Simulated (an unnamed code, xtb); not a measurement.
# C4H8ClF: which of two isomers lies lower

Structure X: `CC(C)(F)CCl`, a singlet. Structure Y: `C[C@H](Cl)[C@@H](C)F`, a singlet. Both are isolated molecules in the gas phase, relaxed with PBE-D3(BJ)/def2-SVP; each stands in its lowest conformer found.

Runs give these differences E(Y) − E(X): GFN2-xTB +0.25 kcal/mol; HF/STO-3G +0.34 kcal/mol (at GFN2-xTB geometries); r2SCAN-D4/def2-SVP +1.27 kcal/mol (at GFN2-xTB geometries).

Task: Estimate E(Y) − E(X) at the level CCSD(T)/def2-SVP + ΔMP2/def2-TZVPP.

Result: Calculated at CCSD(T)/def2-SVP + ΔMP2/def2-TZVPP: E(Y) − E(X) = +1.62 kcal/mol, so structure X lies lower.

The same difference at several levels:

| level | geometry | E(Y) − E(X) (kcal/mol) | departure from the last row (kcal/mol) | job, with rough time for the two |
| --- | --- | --- | --- | --- |
| GFN2-xTB | GFN2-xTB | +0.25 | −1.37 | optimisation |
| HF/STO-3G | GFN2-xTB | +0.34 | −1.28 | single point, 0.75 s |
| r2SCAN-D4/def2-SVP | GFN2-xTB | +1.27 | −0.35 | single point, 4.3 s |
| PBE-D3(BJ)/def2-SVP | PBE-D3(BJ)/def2-SVP | +0.84 | −0.78 | optimisation, 30 s |
| HF/def2-SVP | PBE-D3(BJ)/def2-SVP | +0.66 | −0.96 | part of the CCSD(T) run |
| MP2/def2-SVP | PBE-D3(BJ)/def2-SVP | +1.29 | −0.33 | part of the CCSD(T) run |
| CCSD(T)/def2-SVP | PBE-D3(BJ)/def2-SVP | +1.31 | −0.31 | single point |
| CCSD(T)/def2-SVP + ΔMP2/def2-TZVPP | PBE-D3(BJ)/def2-SVP | +1.62 |  | single point, 72 s |

As drawn, both hold the same kinds of bond in the same numbers.

GFN2-xTB, HF/STO-3G find them nearly level. The largest departure from CCSD(T)/def2-SVP + ΔMP2/def2-TZVPP is that of GFN2-xTB, 1.37 kcal/mol. The last row adds to CCSD(T) the change of the MP2 difference between the two basis sets, here +0.31 kcal/mol.

With thermal terms from frequencies at re-optimised GFN2-xTB minima (ideal gas, soft modes damped towards free rotors, one conformer each, 298.15 K, 1 atm): the zero-point term adds +0.30 kcal/mol; ΔH is +1.89 and ΔG +1.87 kcal/mol.

The correlated steps freeze 10 core orbitals. Mirror images aren't counted in ΔG. Codes used: unnamed code, xtb 6.7.1; the last row on 2 threads of Intel(R) Xeon(R) Processor @ 2.70GHz on a shared host.
